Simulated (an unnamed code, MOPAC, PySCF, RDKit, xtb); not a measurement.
Dimer: NH3 (SMILES N) (first 4 atoms) with NH3 (SMILES N); geometry from B3LYP-D3(BJ)/def2-TZVP, rigid monomers moved along the line of their centres of mass till H2···N5 is 4.03 Å.
(charge 0, multiplicity 1):
```xyz
8

N     -0.2029    -0.0362     0.2507
H      0.0198     0.1317     1.2308
H      0.6132    -0.4550    -0.1813
H     -0.3397     0.8660    -0.1911
N     -0.0548     0.1060     5.2558
H     -0.8773    -0.4842     5.1989
H      0.6449    -0.3955     5.7908
H     -0.3079     0.9331     5.7841
```

| level | interaction energy (kcal/mol) | minus CCSD(T)/CBS(aug-cc-pVDZ, aug-cc-pVTZ) | cost |
|---|---|---|---|
| MMFF94 | -0.62 | 0.10 | - |
| UFF | -0.10 | 0.62 | - |
| GFN-FF | -0.48 | 0.24 | - |
| AM1 | -0.40 | 0.31 | - |
| PM3 | -0.22 | 0.49 | - |
| PM7 | -1.88 | -1.16 | - |
| GFN1-xTB | -0.23 | 0.49 | - |
| GFN2-xTB | -0.58 | 0.13 | - |
| HF/STO-3G (no counterpoise) | -0.48 | 0.24 | - |
| HF/3-21G (no counterpoise) | -0.83 | -0.11 | - |
| HF/6-31G* | -0.75 | -0.03 | - |
| HF/6-31G* (no counterpoise) | -0.84 | -0.12 | - |
| HF/aug-cc-pVDZ | -0.64 | 0.07 | - |
| PBE/def2-TZVPPD | -0.68 | 0.03 | ×1 |
| PBE-D3(BJ)/def2-TZVPPD | -0.76 | -0.05 | ×1 |
| PBE-D4/def2-TZVPPD | -0.76 | -0.05 | ×1 |
| BP86/6-31G* (no counterpoise) | -0.79 | -0.07 | - |
| r2SCAN/def2-TZVPPD | -0.63 | 0.08 | ×2 |
| r2SCAN-D3(BJ)/def2-TZVPPD | -0.70 | 0.02 | ×2 |
| r2SCAN-D4/def2-TZVPPD | -0.69 | 0.02 | ×2 |
| B3LYP/3-21G (no counterpoise) | -0.77 | -0.06 | - |
| B3LYP/6-31G* | -0.69 | 0.02 | - |
| B3LYP/6-31G* (no counterpoise) | -0.81 | -0.10 | - |
| B3LYP/def2-TZVPPD | -0.57 | 0.15 | ×1 |
| B3LYP-D4/def2-TZVPPD | -0.67 | 0.05 | ×1 |
| PBE0/def2-TZVPPD | -0.67 | 0.05 | ×1 |
| PBE0-D3(BJ)/def2-TZVPPD | -0.75 | -0.03 | ×1 |
| M06-2X/6-31G* (no counterpoise) | -0.90 | -0.18 | - |
| wB97M-V/def2-TZVPPD | -0.72 | 0.00 | ×3 |
| MP2/6-31G* | -0.78 | -0.06 | - |
| MP2/6-31G* (no counterpoise) | -0.90 | -0.18 | - |
| MP2/aug-cc-pVDZ | -0.71 | 0.00 | - |
| MP2/aug-cc-pVTZ | -0.72 | 0.00 | - |
| MP2/CBS(aug-cc-pVDZ, aug-cc-pVTZ) | -0.72 | 0.00 | - |
| SCS-MP2/aug-cc-pVDZ | -0.68 | 0.03 | - |
| SCS-MP2/aug-cc-pVTZ | -0.69 | 0.03 | - |
| CCSD/aug-cc-pVTZ | -0.70 | 0.02 | - |
| CCSD(T)/aug-cc-pVDZ | -0.70 | 0.02 | ×5 |
| CCSD(T)/aug-cc-pVTZ | -0.71 | 0.01 | ×80* |
| CCSD(T)/CBS(aug-cc-pVDZ, aug-cc-pVTZ) | -0.72 | 0.00 | ×80* |

 The comparison column counts from a level with limits of its own.

The rows run from -1.88 (PM7) to -0.10 kcal/mol (UFF). In aug-cc-pVTZ the value moves MP2 -0.72, CCSD -0.70, CCSD(T) -0.71, a shift of 0.01 from MP2 to CCSD(T). From aug-cc-pVDZ to aug-cc-pVTZ CCSD(T) changes by -0.01. The dispersion term adds -0.08 in PBE-D3(BJ), -0.08 in PBE-D4, -0.06 in r2SCAN-D3(BJ). The 5 functionals in def2-TZVPPD without D3 or D4 span 0.15, from wB97M-V to B3LYP.

Monomers are frozen at their geometry in the pair; levels with a basis set take the counterpoise correction. Rows marked so take none. RDKit's UFF carries no charges.

Frozen-core correlation. CBS(a, b) extrapolates the correlation energy as X⁻³ and adds the Hartree–Fock energy of set b. Rows in 3-21G, 6-31G*, STO-3G carry no dispersion term and start afresh at each structure (6-31G* with six Cartesian d functions). MP2/6-31G* freezes PySCF's default core. The state reached by AM1, PM3, PM7 isn't checked; PM7 holds dispersion and hydrogen-bond terms.

Run with the unnamed code (Gaussian basis) for Hartree–Fock, density functionals and correlated methods; MOPAC for AM1, PM3, PM7 (differences of heats of formation); PySCF for 3-21G rows, 6-31G* rows, STO-3G rows, the dispersion terms; RDKit for the force fields; xtb for the GFN methods. Values without a source in brackets are computed.

Costs are rough ratios of core time to PBE/def2-TZVPPD (about 1.2 s over the structures, on one shared machine); a dash marks a level with no comparable run of its own. A star marks coupled-cluster runs past 200 virtual orbitals, where the program's memory plan changes under this machine's limit, so their costs aren't comparable with smaller runs.

The unnamed code is a first-principles code.
